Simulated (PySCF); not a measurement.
Homolysis of single bonds, series cyclopropyl-X. Gas-phase values, no solvent. One relaxed conformer stands for each flexible species; it need not be the lowest. Strings in code marks are SMILES.

Method: PySCF with TPSSh-D3(BJ)/def2-TZVP. 

```
species                                             dipole moment (D)
--------------------------------------------------  -----------------
whole molecule (`FC1CC1`)                                        1.75
radical fragment (`C[O]`)                                        2.03
whole molecule (`C1(CC1)N`)                                         –
whole molecule (`N#CC1CC1`)                                      4.37
radical fragment (`[C]#N`)                                       1.32
whole molecule (`O=CC1CC1` (O–C–C–C torsion 147°))                  –
radical fragment (`[CH]=O`)                                      1.59
whole molecule (`C=CC1CC1` (C–C–C–C torsion 146°))                  –
radical fragment (`[C]#C`)                                       0.80
whole molecule (`BC1CC1`)                                           –
radical fragment (`[CH2]O`)                                         –
whole molecule (`[C-]#[N+]C1CC1`)                                4.12
```
